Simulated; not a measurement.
# Isomers

Structures of C₂H₄OS, closed shell, relaxed at PBE0-D4/def2-TZVP (vibrations not checked; lower isomers may exist, and structures with a doubtful reference or unclear bonds are left out). Computed with an electronic-structure code (basis: def2-TZVPP); correlated methods freeze the cores. B3LYP uses VWN-RPA correlation.

Rank them by CCSD(T) energy, lowest first, and give each one's height above the lowest. Links in brackets join atoms within 1.22 times the sum of their covalent radii (1.1 for two metals). (An estimate is asked for; the value comes from the calculation.)
A.
C₂H₄OS ([CH3][O][C][SH])
```
8
angstrom
C 0.2569 0.7510 -0.4945
O -0.4768 0.1178 0.5629
C -0.4542 -1.1541 0.8184
S 0.4859 -2.2411 -0.1129
H 0.0146 1.8089 -0.4293
H -0.0571 0.3544 -1.4617
H 1.3288 0.6033 -0.3511
H 1.1501 -1.5632 -1.0931
```
B.
C₂H₄OS ([OH][CH2][C][SH])
```
8
angstrom
C -0.0643 0.8971 -0.1345
C -0.4720 -0.3579 0.5181
O -0.2535 2.0242 0.6836
S 0.0222 -1.7252 -0.2586
H 0.9757 0.9121 -0.4904
H -0.8381 1.7378 1.3942
H -0.6992 0.9657 -1.0397
H -0.5542 -2.6528 0.5375
```
C.
C₂H₄OS (CC(=O)S)
```
8
angstrom
C 0.2040 0.6235 -0.4174
C 0.1832 -0.6346 0.4028
O 0.1667 -0.6607 1.5993
S 0.2209 -2.1160 -0.6011
H -0.2306 1.4358 0.1638
H -0.3265 0.5015 -1.3625
H 1.2452 0.8708 -0.6429
H 0.2688 -2.9477 0.4518
```
D.
C₂H₄OS (O=CCS)
```
8
angstrom
O -1.8335 -0.6817 0.1490
C -0.8052 -0.2656 0.6055
C 0.1435 0.6184 -0.1499
S 1.6839 -0.2960 -0.4211
H -0.4630 -0.5502 1.6220
H -0.2978 0.9588 -1.0856
H 0.4281 1.4782 0.4623
H 1.1440 -1.2620 -1.1822
```

The calculation gives: C (0.00 kcal/mol), D (12.69 kcal/mol), A (65.05 kcal/mol), B (69.95 kcal/mol). Heights count from the lowest.

Do PBE-D4, r2SCAN-D4, PBE0-D4, B3LYP-D4, wB97M-V, HF, MP2 give the same order? (Judge from chemistry; the calculation decides.)

The calculation gives: All do.

T1 diagnostic: at most 0.019. The restricted Hartree–Fock reference is unstable towards an unrestricted one at one or more of these structures.

For scale, one of the runs: CCSD(T)/def2-TZVPP, 191 basis functions, launched by `dft run in.yaml --threads 2 --pin off --events-out ev --progress --plain --max-ram 4352MiB`. The run took 70 s on 2 CPU threads of an Arm Neoverse V2 (shared host), with 2.1 GiB of host memory at its peak.
